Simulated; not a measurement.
Two isomers of C3H9NO: A = `CCOCN`, B = `CC(O)CN`.

Calculated with an electronic-structure code (gas phase, PBE0-D4/def2-TZVP geometries, no zero-point term in ΔE). CBS: MP2 limit from def2 TZ/QZ plus the TZ coupled-cluster correction, frozen cores. DFT in def2-TZVPP. Each species was taken in one conformer, which may not be the lowest.

Which is lower in electronic energy at CCSD(T)/CBS, and by how much? (Estimate.)

The program gave: B, by 35.8 kJ/mol.

Give E(B) − E(A) in kJ/mol with r2SCAN-D4, MP2/def2-TZVPP, ωB97M-V, PBE-D4, PBE0-D4, HF/def2-TZVPP, B2PLYP. (Estimate.)

The calculation gave: r2SCAN-D4 -29.3, MP2/def2-TZVPP -37.1, ωB97M-V -32.3, PBE-D4 -29.9, PBE0-D4 -31.9, HF/def2-TZVPP -16.8, B2PLYP -26.8. None reverses the order clearly.

Largest T1 diagnostic: 0.010.

The D4 term adds −4.3 kJ/mol with B3LYP and −2.1 kJ/mol with PBE0; it sums over pairs of atoms, weighted by their polarisabilities, and B3LYP, whose exchange is more repulsive, gets the larger term. In def2-TZVPP, CCSD(T) changes the Hartree–Fock value by −16.4 kJ/mol (the triples alone add −1.4 kJ/mol) and MP2 changes it by −20.2 kJ/mol.

B3LYP here is the variant with VWN-RPA as its local correlation; programs differ in this.

Wall times of runs on species here (14 atoms): PBE-D4/def2-TZVPP single point (2 runs), 1.4 to 3 s each; B97M-V/def2-TZVPP single point, 3.7 s; PBE0-D4/def2-TZVP relaxation (2 runs), 12 to 19 s each; CCSD(T)/def2-TZVPP single point (2 runs), 88 s to 5 min each. They ran on 4 threads of AMD EPYC 9R45 or Arm Neoverse V1. The hosts were shared with other jobs. The program was a development build.
